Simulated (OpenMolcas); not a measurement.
# A workflow on LiF (SMILES [Li][F])

Wanted: a single-point energy (HF/ANO-RCC-MB), then the energy (CASSCF(8,8)/ANO-RCC-VTZP), then a single-point energy (CASPT2(8,8)/ANO-RCC-VTZP) of LiF. 

The calculation is run with OpenMolcas 26.06.

## (1) Starting point

The species is LiF (2 atoms), meant as a singlet with charge 0. SMILES: `[Li][F]`. The shape comes from GFN2-xTB, which is rough for such elements, and wasn't checked as a minimum.

Bond lengths: Li1–F2 1.521 Å.

## (2) A single-point energy at HF/ANO-RCC-MB (DKH2) (run 1)

The input, step1.input:

```
* FLi Hartree-Fock

&GATEWAY
  Coord
  2
  angstrom
  Li      -0.647950       0.212950      -0.336390
  F        0.647950      -0.212950       0.336390
  Basis=ANO-RCC-MB
  Group=NoSym

&SEWARD

&SCF
  PrOrbitals=1 1
```

Launch:

```bash
$ export MOLCAS_MEM=1860
$ pymolcas step1.input > step1.log
```

The program printed:

```text
--- Start Module: gateway ---
[...]
--- Stop Module: gateway /rc=_RC_ALL_IS_WELL_ ---
--- Start Module: seward ---
[...]
      Basis functions           10
--- Stop Module: seward /rc=_RC_ALL_IS_WELL_ ---
--- Start Module: scf ---
[...]
       Convergence after   9 Iterations
[...]
::    Total SCF energy                               -106.9987589973
[...]
      Total spin, S                                     0.0000000000
[...]
      Total electronic charge=   12.000000
      Total            charge=   -0.000000
[...]
      Dipole Moment (debye):
      Origin of the operator (angstrom)=    0.2984   -0.0981    0.1549
                   X= -5.1938E+00               Y=  1.7070E+00               Z= -2.6964E+00           Total=  6.0959E+00
      Quadrupole Moment (debye*angstrom):
[...]
--- Stop Module: scf /rc=_RC_ALL_IS_WELL_ ---
[...]
```

It took 1.8 s on 1 thread of Arm Neoverse V1, shared host; peak memory 0.37 GiB.

## (3) A single-point energy at CASSCF(8,8)/ANO-RCC-VTZP (DKH2, RICD fitting) (run 2)

The input, step2.inp:

```
* FLi CASSCF
&GATEWAY
Coord
2
angstrom
Li      -0.647950       0.212950      -0.336390
F        0.647950      -0.212950       0.336390
Basis=ANO-RCC-MB
Group=NoSym
&SEWARD
&RASSCF
FileOrb=$CurrDir/step1.ScfOrb
Spin=1
Nactel=8 0 0
Inactive=2
Ras2=8
OrbListing=Nothing
>>> COPY $Project.RunFile RUNFIL1
>>> COPY $Project.RasOrb INPORB
&GATEWAY
Coord
2
angstrom
Li      -0.647950       0.212950      -0.336390
F        0.647950      -0.212950       0.336390
Basis=ANO-RCC-VTZP
Group=NoSym
RICD
&SEWARD
>>> COPY $Project.RunFile RUNFIL2
&EXPBAS
&RASSCF
FileOrb=$Project.ExpOrb
Spin=1
Nactel=8 0 0
Inactive=2
Ras2=8
OrbListing=Nothing
OrbAppear=Compact
```

Launch:

```bash
$ export MOLCAS_MEM=1860
$ pymolcas step2.inp > step2.log
```

The program printed:

```text
--- Start Module: gateway ---
[...]
--- Stop Module: gateway /rc=_RC_ALL_IS_WELL_ ---
[...]
      Basis functions           10
[...]
      Number of active orbitals                  8
[...]
      Spin quantum number                      0.0
[...]
      Active orbitals                            8
[...]
      Number of CSFs                          1764
[...]
      Number of root(s) required                 1
[...]
      Convergence after  5 iterations
[...]
      printout of CI-coefficients larger than  0.05 for root  1
      energy=    -107.022818
      conf/sym  11111111     Coeff  Weight
             1  22220000   0.98543 0.97107
            23  22200020  -0.06135 0.00376
            32  22ud0ud0   0.05935 0.00352
            60  22020200  -0.06135 0.00376
           120  22uu0dd0  -0.08995 0.00809
      Natural orbitals and occupation numbers for root  1
      sym 1:   1.999197   1.993336   1.973152   1.973152   0.000796   0.026517   0.026517   0.007333
      ************************************************************************************************************************
      *                                                    Final results                                                     *
[...]
::    RASSCF root number  1 Total energy:   -107.02281803
[...]
      Basis functions           60
[...]
--- Start Module: expbas ---
[...]
--- Stop Module: expbas /rc=_RC_ALL_IS_WELL_ ---
--- Start Module: rasscf ---
[...]
 ###    WARNING: Large orbital rotation.                                     ###
 ###############################################################################
      Molecular orbital   7 of symmetry 1 MO space 2  weight is    0.327250
[...]
      Convergence after 12 iterations
[...]
      Natural orbitals and occupation numbers for root  1
      sym 1:   1.989832   1.981477   1.979074   1.979074   0.018237   0.020696   0.020696   0.010913
      ************************************************************************************************************************
      *                                                    Final results                                                     *
[...]
::    RASSCF root number  1 Total energy:   -107.22044113
[...]
      Total electronic charge=   12.000000
      Total            charge=   -0.000000
[...]
      Dipole Moment (debye):
      Origin of the operator (angstrom)=    0.2984   -0.0981    0.1549
                   X= -5.3325E+00               Y=  1.7525E+00               Z= -2.7684E+00           Total=  6.2587E+00
      Quadrupole Moment (debye*angstrom):
[...]
--- Stop Module: rasscf /rc=_RC_ALL_IS_WELL_ ---
[...]
```

It took 6.6 s on 1 thread of Arm Neoverse V1, shared host; peak memory 0.37 GiB.

## (4) The energy at CASPT2(8,8)/ANO-RCC-VTZP (DKH2, RICD fitting, ipea shift 0.25 Eh, pt2 variant SS) (run 3)

The input, step3.inp:

```
&GATEWAY
 Coord
 2
 angstrom
 Li      -0.647950       0.212950      -0.336390
 F        0.647950      -0.212950       0.336390
 Basis=ANO-RCC-VTZP
 Group=NoSym
 RICD

&SEWARD

&RASSCF
 FileOrb=$CurrDir/step2.RasOrb
 Spin=1
 Nactel=8 0 0
 Inactive=2
 Ras2=8
 OrbListing=Nothing
 OrbAppear=Compact

&CASPT2
 Imaginary=0.2
```

Launch:

```bash
$ export MOLCAS_MEM=1860
$ pymolcas step3.inp > step3.log
```

The program printed:

```text
--- Start Module: gateway ---
[...]
--- Stop Module: gateway /rc=_RC_ALL_IS_WELL_ ---
[...]
      Basis functions           60
[...]
--- Start Module: rasscf ---
[...]
      Number of active orbitals                  8
[...]
      Spin quantum number                      0.0
[...]
      Active orbitals                            8
[...]
      Number of CSFs                          1764
[...]
      Number of root(s) required                 1
[...]
      Convergence after  5 iterations
[...]
      printout of CI-coefficients larger than  0.05 for root  1
      energy=    -107.220441
      conf/sym  11111111     Coeff  Weight
             1  22220000   0.98265 0.96561
            23  22200020  -0.05713 0.00326
            32  22ud0ud0   0.05125 0.00263
            60  22020200  -0.05713 0.00326
            88  20222000  -0.05024 0.00252
           120  22uu0dd0  -0.05228 0.00273
      Natural orbitals and occupation numbers for root  1
      sym 1:   1.989831   1.981477   1.979074   1.979074   0.018237   0.020696   0.020696   0.010913
      ************************************************************************************************************************
      *                                                    Final results                                                     *
[...]
::    RASSCF root number  1 Total energy:   -107.22044113
[...]
      Total electronic charge=   12.000000
      Total            charge=   -0.000000
[...]
      Dipole Moment (debye):
      Origin of the operator (angstrom)=    0.2984   -0.0981    0.1549
                   X= -5.3325E+00               Y=  1.7525E+00               Z= -2.7684E+00           Total=  6.2587E+00
      Quadrupole Moment (debye*angstrom):
[...]
--- Stop Module: rasscf /rc=_RC_ALL_IS_WELL_ ---
[...]
--- Start Module: caspt2 ---
[...]
      E2 (Variational):          -0.1280408507
      Total energy:            -107.3484819772
[...]
      Reference weight:           0.98177
[...]
::    CASPT2 Root  1     Total energy:   -107.34848198
[...]
--- Stop Module: caspt2 /rc=_RC_ALL_IS_WELL_ ---
[...]
```

Wall time 4.8 s (1 thread of Arm Neoverse V1, shared host); peak memory 0.081 GiB.

## (5) What came out

| quantity | value |
| --- | --- |
| run 1, HF/ANO-RCC-MB: total energy | -106.99876 Eh |
| run 1, HF/ANO-RCC-MB: dipole moment | 6.10 D |
| run 1, HF/ANO-RCC-MB: HOMO energy | -10.85 eV |
| run 1, HF/ANO-RCC-MB: LUMO energy | 0.22 eV |
| run 1, HF/ANO-RCC-MB: HOMO–LUMO gap | 11.07 eV |
| run 2, CASSCF(8,8)/ANO-RCC-VTZP: total energy | -107.22044 Eh |
| run 2, CASSCF(8,8)/ANO-RCC-VTZP: dipole moment (CASSCF density) | 6.26 D |
| run 3, CASPT2(8,8)/ANO-RCC-VTZP: total energy | -107.34848 Eh |
| run 3, CASPT2(8,8)/ANO-RCC-VTZP: dipole moment (CASSCF density) | 6.26 D |
